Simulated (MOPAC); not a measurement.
# PM6 run of C2H3O2 (SMILES [CH2]C(=O)O)

What is the vertical ionisation energy of C2H3O2 at PM6? 

Program for the calculation: MOPAC 23.2.5.

14 further runs of the same task are left out: 14 set aside as unsound or not needed.

### 1 The structure to begin with

The species is C2H3O2 (7 atoms), meant as a doublet with charge 0. SMILES: `[CH2]C(=O)O`. Geometry: optimised at PM6.

Bond lengths: C1–C2 1.452 Å, C2–O3 1.212 Å, C2–O4 1.381 Å, C1–H5 1.074 Å, C1–H6 1.075 Å, O4–H7 0.995 Å. Angles: C1–C2–O3 130.0°, C1–C2–O4 110.4°, O3–C2–O4 119.6°, C2–C1–H5 119.7°, C2–C1–H6 121.0°, C2–O4–H7 112.4°, H5–C1–H6 119.4°.

### 2 The harmonic vibrations at PM6

input.mop reads:

```
PM6 FORCE UHF CHARGE=0 THERMO AUX(PRECISION=9) THREADS=1


C -0.501206 1 0.948967 1 0.021574 1
C -0.060529 1 -0.423039 1 -0.158152 1
O -0.621584 1 -1.359147 1 -0.684323 1
O 1.198102 1 -0.598956 1 0.381858 1
H -1.466167 1 1.249429 1 -0.342997 1
H 0.123645 1 1.670815 1 0.514928 1
H 1.530237 1 -1.531038 1 0.275473 1
```

Command:

```console
$ mopac input.mop
```

input.out, shortened:

```text
MOPAC v23.2.5
PM6 CALCULATION RESULTS
[...]
           Empirical Formula: C2 H3 O2  =     7 atoms
      MOLECULAR POINT GROUP   :   Cs
[...]
 DIPOLE           X         Y         Z       TOTAL
 POINT-CHG.    -1.902    -1.068    -0.001     2.182
 HYBRID         0.531    -0.042    -0.000     0.533
 SUM           -1.371    -1.110    -0.001     1.764
          GRADIENT NORM =   0.14358
[...]
          ZERO POINT ENERGY      26.624 KCAL/MOL
[...]
 FREQUENCY           157.70         C 1 -- H 5         +50.4% (236.3%)      0.0%
[...]
 FREQUENCY           372.07         C 1 -- C 2         +32.8% (174.2%)      0.0%
[...]
 FREQUENCY          1809.42         C 2 -- O 3         +51.1% ( 96.6%)     99.2%
[...]
 FREQUENCY          2548.92         O 4 -- H 7         +99.5% ( 99.6%)     98.0%
[...]
 FREQUENCY          2725.16         C 1 -- H 5         +52.6% ( 74.8%)     98.6%
[...]
 FREQUENCY          2760.49         C 1 -- H 6         +53.2% ( 71.6%)     96.5%
[...]
   TEMP. (K)   PARTITION FUNCTION   H.O.F.    ENTHALPY  HEAT CAPACITY ENTROPY
                                   KCAL/MOL   CAL/MOLE    CAL/K/MOL  CAL/K/MOL
 298.00  VIB.     0.2949D+01                  1087.9952     8.7634     5.7999
         ROT.     0.3371D+05                   888.2803     2.9808    23.6985
         INT.     0.9940D+05                  1976.2755    11.7442    29.4984
         TRA.     0.4386D+27                  1480.4672     4.9680    38.1452
         TOT.                      -62.901    3456.7427    16.7122    67.6436
 200.00  VIB.     0.1693D+01                   400.8659     5.2168     3.0509
         ROT.     0.1853D+05                   596.1613     2.9808    22.5098
[...]
           FORCE CONSTANT IN CARTESIAN COORDINATES (Millidynes/A)
    ATOM   CHEMICAL       X               Y               Z
   NUMBER   SYMBOL  FORCE CONSTANT  FORCE CONSTANT  FORCE CONSTANT
      1       C        8.291396        6.860548        1.470277
      2       C       12.415179       11.247332        2.154266
      3       O        5.947539        8.593950        0.344301
      4       O        4.900648        6.161533        0.450769
      5       H        1.616891        3.216289        0.166808
      6       H        1.704251        3.143525        0.172068
      7       H        3.568362        0.831473        0.161199
[...]
 * JOB ENDED NORMALLY *
[...]
```

It took 0.1 s on 1 thread of Arm Neoverse V2, shared host.

### 3 The singlet cation: the energy at PM6

job.mop reads:

```
PM6 DISP CHARGE=1 1SCF AUX(PRECISION=6) THREADS=1
C2H3O2, PM6

C -0.501206 1 0.948967 1 0.021574 1
C -0.060529 1 -0.423039 1 -0.158152 1
O -0.621584 1 -1.359147 1 -0.684323 1
O 1.198102 1 -0.598956 1 0.381858 1
H -1.466167 1 1.249429 1 -0.342997 1
H 0.123645 1 1.670815 1 0.514928 1
H 1.530237 1 -1.531038 1 0.275473 1
```

Command:

```console
$ mopac job.mop
```

job.out, shortened:

```text
MOPAC v23.2.5
PM6 CALCULATION RESULTS
[...]
           Empirical Formula: C2 H3 O2  =     7 atoms
      MOLECULAR POINT GROUP   :   Cs
[...]
     SCF FIELD WAS ACHIEVED
[...]
                              SUM =        185.95406 KCAL/MOL = FINAL HEAT OF FORMATION
          TOTAL ENERGY            =       -857.09924 EV
          ELECTRONIC ENERGY       =      -2266.94442 EV
          CORE-CORE REPULSION     =       1409.84518 EV
          COSMO AREA              =         90.33 SQUARE ANGSTROMS
          COSMO VOLUME            =         72.20 CUBIC ANGSTROMS
          IONIZATION POTENTIAL    =         17.339356 EV
          HOMO LUMO ENERGIES (EV) =        -17.339-10.268
          NO. OF FILLED LEVELS    =         11
          MOLECULAR WEIGHT        =         59.0445         POINT GROUP:  Cs
[...]
                             CARTESIAN COORDINATES
   1    C       -0.501206000     0.948967000     0.021574000
   2    C       -0.060529000    -0.423039000    -0.158152000
   3    O       -0.621584000    -1.359147000    -0.684323000
   4    O        1.198102000    -0.598956000     0.381858000
   5    H       -1.466167000     1.249429000    -0.342997000
   6    H        0.123645000     1.670815000     0.514928000
   7    H        1.530237000    -1.531038000     0.275473000
           Empirical Formula: C2 H3 O2  =     7 atoms
      MOLECULAR POINT GROUP   :   Cs
[...]
              NET ATOMIC CHARGES AND DIPOLE CONTRIBUTIONS
  ATOM NO.   TYPE          CHARGE      No. of ELECS.   s-Pop       p-Pop
    1          C           0.414214        3.5858     1.26604     2.31975
    2          C           0.397320        3.6027     1.08614     2.51654
    3          O          -0.209058        6.2091     1.86884     4.34022
    4          O          -0.405598        6.4056     1.82461     4.58099
    5          H           0.206879        0.7931     0.79312
    6          H           0.211143        0.7889     0.78886
    7          H           0.385099        0.6149     0.61490
 DIPOLE           X         Y         Z       TOTAL
 POINT-CHG.    -1.541     5.637     0.866     5.908
 HYBRID         0.111    -0.240    -0.016     0.265
 SUM           -1.429     5.397     0.850     5.647
[...]
 * JOB ENDED NORMALLY *
[...]
```

Wall time 0.02 s (1 thread of Arm Neoverse V2, shared host).

### 4 Summary of results

At PM6:

| quantity | value |
| --- | --- |
| run 2, PM6: heat of formation | -62.9 kcal/mol |
| run 2, PM6: lowest harmonic wavenumber | 158 cm⁻¹ |
| run 2, PM6: highest harmonic wavenumber | 2760 cm⁻¹ |
| run 2, PM6: zero-point energy | 111.4 kJ/mol |
| singlet cation: total energy | -31.49782 Eh |
| singlet cation: HOMO energy | -17.34 eV |
| singlet cation: LUMO energy | -10.27 eV |
| singlet cation: HOMO–LUMO gap | 7.07 eV |
| singlet cation: heat of formation | 186.0 kcal/mol |
| vertical ionisation energy (to the singlet cation) | 10.791 eV |

**Reading.** The vertical ionisation energy comes to 10.79 eV (1041 kJ/mol). Only the singlet of the ionised species was computed; a triplet could lie lower. All 15 modes (run 2, PM6) are real, so the shape is a minimum at this level.
